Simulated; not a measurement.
Basis-set extrapolation for `CC1(Cl)C=C1` (PBE0-D4/def2-TZVP geometry, frozen core, the Gaussian-basis code of the program). Multiplicity 1, RHF reference.

|  | def2-TZVPP | def2-QZVPP |
| --- | --- | --- |
| HF | -613.859294 | -613.878898 |
| MP2 correlation | -0.840567 | -0.901670 |
| CCSD(T) correlation | -0.921196 | not run |

Energies in hartree. Use E(X) = E(∞) + A·exp(−7.88·√X) for Hartree–Fock and E(X) = E(∞) + B·X^(−2.97) for correlation, with X = 3 and 4, and add CCSD(T) minus MP2 of the smaller set to the MP2 limit.

Question: What is the CCSD(T) energy at the basis-set limit?

Answer: HF limit: -613.878898 + (-0.019604) × 0.13774 = -613.88160. MP2 limit: -0.901670 + (-0.061103) × 0.74074 = -0.94693. Higher-order term: -0.921196 − (-0.840567) = -0.08063. Total: -614.90916 hartree, 80.7 kcal/mol below CCSD(T)/def2-TZVPP.

Wall-clock times of runs on this molecule (10 atoms): PBE0-D4/def2-TZVPP single point, 3 s; PBE0-D4/def2-TZVP vibrational analysis, 2.4 min. They ran on 4 threads of virtual AMD Turin. The hosts were shared, so the times are rough. The program was a development build.
